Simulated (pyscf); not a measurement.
H₃C–CH₂–SH → H₂S + H₂C=CH₂ (elimination; singlet surface; C–S, C–H broken, H–S formed). Optimised with ωB97X-D3(BJ)/def2-SVP in PySCF. MP2 and CC: frozen core, UHF for open shells. ΔMP2 is the change of the MP2 total energy from the triple- to the quadruple-zeta basis. Energies in kcal/mol from the reactant's lowest minimum found.

| level | barrier | reaction energy |
|---|---|---|
| PBE/def2-TZVP | 62.6 | +24.4 |
| r²SCAN/def2-TZVP | 66.8 | +25.5 |
| B3LYP-D3(BJ)/def2-TZVP | ? | +22.7 |
| PBE0-D3(BJ)/def2-TZVP | 71.2 | +28.1 |
| MP2/def2-QZVPP | 74.1 | +25.9 |
| CCSD/def2-TZVPP | 77.4 | +22.2 |
| CCSD(T)/def2-TZVPP + ΔMP2(QZVPP) | ? | ? |

Task: Some entries are withheld; supply them.

Result: 
- B3LYP-D3(BJ)/def2-TZVP, barrier: 67.7
- CCSD(T)/def2-TZVPP + ΔMP2(QZVPP), barrier: 71.8
- CCSD(T)/def2-TZVPP + ΔMP2(QZVPP), reaction energy: +22.9

On the reactant side the descent stops at ethanethiol with its C–C bond eclipsed, which is the top of the methyl rotation and not a conformer of its own, 3.6 kcal/mol over the lowest minimum found and 74.6 kcal/mol under the saddle at ωB97X-D3(BJ). At ωB97X-D3(BJ) the barrier from the zero used here is 78.2 kcal/mol. This is the saddle that the search found; another between the same sides may lie lower. The CCSD(T) − MP2 part came from the unnamed code, without density fitting, on the same reference.
